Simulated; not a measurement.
Two spin states of BH, each at its own minimum; 2S+1 = 1, 3 were tried, and the measured ground state has 1.

```csv
level,energy of the multiplicity-3 state above the multiplicity-1 state (eV)
PBE/def2-TZVPP,0.939
PBE0/def2-TZVPP,0.895
wB97X-V/def2-TZVPP,1.224
CCSD/def2-TZVPP,1.290
CCSD(T)/def2-TZVPP,1.308
```

The rows run from 0.895 (PBE0/def2-TZVPP) to 1.308 eV (CCSD(T)/def2-TZVPP). The 3 functionals in def2-TZVPP without D3 or D4 span 0.329, from PBE0 to wB97X-V.

Each state is the lowest solution found for its spin in def2 and cc sets. The singlet is a restricted closed-shell determinant, which can mix singlet states where a π or δ shell is part-filled.

Cores are frozen in the correlated methods.

Doubts at one or more of the structures used: a restricted determinant that unrestricted orbitals would lower (CCSD/def2-TZVPP, CCSD(T)/def2-TZVPP).

Run with an electronic-structure code (Gaussian orbitals). Values without a source in brackets are computed.

The program is a quantum-chemistry and plane-wave code.
